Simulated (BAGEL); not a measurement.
# BSiH6O− (SMILES [BH3-]O[SiH3]): HF/def2-SVPD (density fitting with qzvpp-jkfit)

Aim: the vertical ionisation energy of BSiH6O− at HF/def2-SVPD (density fitting with qzvpp-jkfit), from 2 runs. 

Program for the calculation: BAGEL 1.2.2.

3 further runs of the same task are left out: 2 that didn't finish, 1 set aside as unsound or not needed. Runs told in other sessions of the task aren't counted.

## (1) The system as given

BSiH6O−: 9 atoms, total charge -1, spin state singlet. SMILES: `[BH3-]O[SiH3]`. Geometry: relaxed at GFN2-xTB.

Bond lengths: B1–O2 1.502 Å, O2–Si3 1.554 Å, B1–H4 1.219 Å, B1–H5 1.216 Å, B1–H6 1.219 Å, Si3–H7 1.484 Å, Si3–H8 1.488 Å, Si3–H9 1.489 Å. Some angles: B1–O2–Si3 141.2°, O2–B1–H4 109.2°, O2–B1–H5 107.3°, O2–B1–H6 109.2°, O2–Si3–H7 106.0°, O2–Si3–H8 116.7°, O2–Si3–H9 116.6°, H4–B1–H5 110.5°, H4–B1–H6 110.0°, H5–B1–H6 110.5°.

## (2) The energy at HF/def2-SVPD (density fitting with qzvpp-jkfit)

input.json reads:

```json
{ "bagel" : [

{
  "title" : "molecule",
  "basis" : "def2-svpd.json",
  "df_basis" : "qzvpp-jkfit",
  "angstrom" : true,
  "geometry" : [
    { "atom" : "B", "xyz" : [   -0.667570,    1.032230,   -0.868430 ] },
    { "atom" : "O", "xyz" : [    0.417070,    0.150870,   -0.319530 ] },
    { "atom" : "Si", "xyz" : [    0.662910,   -0.934770,    0.764320 ] },
    { "atom" : "H", "xyz" : [   -1.572440,    0.335800,   -1.295160 ] },
    { "atom" : "H", "xyz" : [   -0.178010,    1.691880,   -1.764450 ] },
    { "atom" : "H", "xyz" : [   -1.082030,    1.757900,    0.019310 ] },
    { "atom" : "H", "xyz" : [    2.090500,   -1.320000,    0.639400 ] },
    { "atom" : "H", "xyz" : [   -0.126890,   -2.190450,    0.644590 ] },
    { "atom" : "H", "xyz" : [    0.456470,   -0.523470,    2.179950 ] }
  ]
},
{
  "title" : "hf",
  "charge" : -1
},
{
  "title" : "print",
  "file" : "orbitals.molden",
  "orbitals" : true
}

]}
```

The basis set def2-SVPD is read from a file made from the Basis Set Exchange's data (not shown).

Command:

```
$ BAGEL_NUM_THREADS=1 BAGEL input.json > input.out
```

The log of the run:

```text
* using 1 threads per process

  ===============================================================
  ===============================================================

  *** Geometry ***

  { "atom" : "B", "xyz" : [     -1.261524,      1.950632,     -1.641095 ] },
  { "atom" : "O", "xyz" : [      0.788148,      0.285103,     -0.603824 ] },
  { "atom" : "Si", "xyz" : [      1.252718,     -1.766459,      1.444355 ] },
  { "atom" : "H", "xyz" : [     -2.971481,      0.634570,     -2.447498 ] },
  { "atom" : "H", "xyz" : [     -0.336390,      3.197190,     -3.334327 ] },
  { "atom" : "H", "xyz" : [     -2.044740,      3.321950,      0.036491 ] },
  { "atom" : "H", "xyz" : [      3.950472,     -2.494438,      1.208291 ] },
  { "atom" : "H", "xyz" : [     -0.239787,     -4.139351,      1.218099 ] },
  { "atom" : "H", "xyz" : [      0.862603,     -0.989215,      4.119508 ] },

  Number of auxiliary basis functions:      388

  Since a DF basis is specified, we compute 2- and 3-index integrals:
    o Being stored without compression. Storage requirement is 0.041 GB

  Number of basis functions:      115
  Number of electrons      :       33

    * METHOD: MOLECULE                             0.36

  *** RHF ***

  === Nuclear Repulsion ===
   108.5475843235

      * DIIS with orbital gradients will be used.

  === RHF iteration (def2-svpd.json) ===
      0       -391.57620103          0.02125013           0.07
      1       -391.71393511          0.01778426           0.07
      2       -391.85958351          0.00164543           0.07
      3       -391.86164375          0.00046976           0.07
      4       -391.86176799          0.00008139           0.07
      5       -391.86177294          0.00001324           0.10
      6       -391.86177310          0.00000250           0.07
      7       -391.86177310          0.00000062           0.07
      8       -391.86177311          0.00000023           0.07
      9       -391.86177311          0.00000007           0.09
     10       -391.86177311          0.00000002           0.07
     11       -391.86177311          0.00000001           0.07
    * SCF iteration converged.

    * Permanent dipole moment:
           (   -1.039911,     1.518468,    -1.254499) a.u.

    * METHOD: HF                                   1.12

    * METHOD: PRINT                                0.03

  ===============================================================
```

Wall time 1.9 s (1 thread of Intel Xeon Platinum 8259CL at 2.50GHz (Skylake/Cascade Lake), shared host); peak memory 0.12 GiB.

## (3) Doublet neutral BSiH6O

calc.json reads:

```json
{ "bagel": [

{
  "title": "molecule",
  "basis": "def2-svpd.json",
  "df_basis": "qzvpp-jkfit",
  "angstrom": true,
  "geometry": [
    { "atom": "B", "xyz": [   -0.667570,    1.032230,   -0.868430 ] },
    { "atom": "O", "xyz": [    0.417070,    0.150870,   -0.319530 ] },
    { "atom": "Si", "xyz": [    0.662910,   -0.934770,    0.764320 ] },
    { "atom": "H", "xyz": [   -1.572440,    0.335800,   -1.295160 ] },
    { "atom": "H", "xyz": [   -0.178010,    1.691880,   -1.764450 ] },
    { "atom": "H", "xyz": [   -1.082030,    1.757900,    0.019310 ] },
    { "atom": "H", "xyz": [    2.090500,   -1.320000,    0.639400 ] },
    { "atom": "H", "xyz": [   -0.126890,   -2.190450,    0.644590 ] },
    { "atom": "H", "xyz": [    0.456470,   -0.523470,    2.179950 ] }
  ]
},
{
  "title": "uhf",
  "nopen": 1
},
{
  "title": "print",
  "file": "orbitals.molden",
  "orbitals": true
}

]}
```

The basis set def2-SVPD is read from a file made from the Basis Set Exchange's data (not shown).

Command:

```
$ BAGEL_NUM_THREADS=1 BAGEL calc.json > calc.out
```

The log of the run:

```text
* using 1 threads per process

  ===============================================================
  ===============================================================

  *** Geometry ***

  { "atom" : "B", "xyz" : [     -1.261524,      1.950632,     -1.641095 ] },
  { "atom" : "O", "xyz" : [      0.788148,      0.285103,     -0.603824 ] },
  { "atom" : "Si", "xyz" : [      1.252718,     -1.766459,      1.444355 ] },
  { "atom" : "H", "xyz" : [     -2.971481,      0.634570,     -2.447498 ] },
  { "atom" : "H", "xyz" : [     -0.336390,      3.197190,     -3.334327 ] },
  { "atom" : "H", "xyz" : [     -2.044740,      3.321950,      0.036491 ] },
  { "atom" : "H", "xyz" : [      3.950472,     -2.494438,      1.208291 ] },
  { "atom" : "H", "xyz" : [     -0.239787,     -4.139351,      1.218099 ] },
  { "atom" : "H", "xyz" : [      0.862603,     -0.989215,      4.119508 ] },

  Number of auxiliary basis functions:      388

  Since a DF basis is specified, we compute 2- and 3-index integrals:
    o Being stored without compression. Storage requirement is 0.041 GB

  Number of basis functions:      115
  Number of electrons      :       33

    * METHOD: MOLECULE                             0.33

  *** Open-shell HF ***

  === Nuclear Repulsion ===
   108.5475843235

      * DIIS with orbital gradients will be used.

  === UHF iteration (def2-svpd.json) ===
      0       -391.33856843          0.04163568           0.15
      1       -391.45563474          0.04351378           0.16
      2       -391.55423032          0.03042924           0.16
      3       -391.70345602          0.00427211           0.23
      4       -391.71410775          0.00212136           0.15
      5       -391.71842269          0.00089846           0.14
      6       -391.71980436          0.00022008           0.20
      7       -391.71990925          0.00014964           0.18
      8       -391.71996361          0.00012443           0.19
      9       -391.72001025          0.00011685           0.15
     10       -391.72005494          0.00009644           0.15
     11       -391.72011493          0.00009064           0.15
     12       -391.72017572          0.00007358           0.15
     13       -391.72025540          0.00005485           0.15
     14       -391.72028027          0.00001450           0.15
     15       -391.72028102          0.00000415           0.15
     16       -391.72028112          0.00000280           0.15
     17       -391.72028115          0.00000090           0.17
     18       -391.72028116          0.00000072           0.14
     19       -391.72028116          0.00000068           0.14
     20       -391.72028116          0.00000066           0.14
     21       -391.72028117          0.00000061           0.14
     22       -391.72028117          0.00000055           0.14
     23       -391.72028119          0.00000040           0.14
     24       -391.72028119          0.00000028           0.15
     25       -391.72028120          0.00000014           0.15
     26       -391.72028120          0.00000006           0.15
     27       -391.72028120          0.00000005           0.14
     28       -391.72028120          0.00000003           0.15
     29       -391.72028120          0.00000002           0.17
     30       -391.72028120          0.00000001           0.16
     31       -391.72028120          0.00000001           0.15
     32       -391.72028120          0.00000001           0.14
    * SCF iteration converged.

    * S^2 (UHF) is 0.7811

    * Permanent dipole moment:
           (   -0.228844,     0.660952,    -0.634806) a.u.

    * METHOD: UHF                                  5.47

    * METHOD: PRINT                                0.03

  ===============================================================
```

Wall time 6.3 s (1 thread of Intel Xeon Platinum 8259CL at 2.50GHz (Skylake/Cascade Lake), shared host); peak memory 0.12 GiB.

## (4) Results

At HF/def2-SVPD (density fitting with qzvpp-jkfit):

```
                                                              quantity          value
                                         singlet BSiH6O−: total energy  -391.86177 Eh
                                          singlet BSiH6O−: HOMO energy       -5.21 eV
                                          singlet BSiH6O−: LUMO energy        5.85 eV
singlet BSiH6O−: HOMO–LUMO gap (to an unbound level, set by the basis)       11.05 eV
                                  doublet neutral BSiH6O: total energy  -391.72028 Eh
                                 doublet neutral BSiH6O: dipole moment         2.40 D
                                          doublet neutral BSiH6O: ⟨S²⟩          0.781
                   vertical detachment energy (to the doublet neutral)       3.850 eV
```

**Reading.** Removing an electron at fixed nuclei costs 3.85 eV (371 kJ/mol). The negative HOMO energy of the first species, 5.21 eV, lies 1.36 eV above that difference.
